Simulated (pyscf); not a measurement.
`[Cl][SnH]([Cl])[Cl]` + `[NH3]` -> `[NH2][Sn]([Cl])([Cl])[Cl]` + `[H][H]`, a four-centre exchange (singlet surface; H–Sn, H–N broken, N–Sn, H–H formed). Single points on ωB97X-D3(BJ)/def2-SVP structures (PySCF, gas phase). Energies in kcal/mol from the separated reactants.

Small-basis levels: PySCF, no dispersion term, spherical d functions. 

Task: In single points B3LYP/LANL2DZ puts the saddle at 25.0 kcal/mol and the reaction energy at -4.3 kcal/mol. Should these be trusted to within a few kcal/mol? Compare with ωB97M-D3(BJ)/def2-TZVP.

Result: ωB97M-D3(BJ)/def2-TZVP gives ΔE‡ = 37.9 kcal/mol and ΔE = +5.0 kcal/mol. B3LYP/LANL2DZ lies 12.9 kcal/mol under it in the barrier and 9.3 kcal/mol under it in the reaction energy, so on this step it does not hold to within 3.0 kcal/mol. ωB97M-D3(BJ)/def2-TZVP has limits of its own. On the reactant side the descent ends in an adduct with a N–Sn contact (not fully relaxed), 14.8 kcal/mol under the separated species and 50.5 kcal/mol under the saddle at ωB97X-D3(BJ)/def2-TZVP. What is counted as formed (N–Sn) is already present as a longer contact in the reactant adduct; forming that adduct is a step of its own. At the saddle there is also a short H–Sn contact that neither side keeps. At ωB97X-D3(BJ) the barrier from the zero used here is 35.7 kcal/mol. One saddle was located; it need not be the lowest between these sides. Sn carries the def2 core potential in the def2 basis sets and LANL2DZ's own in LANL2DZ, without spin-orbit coupling.
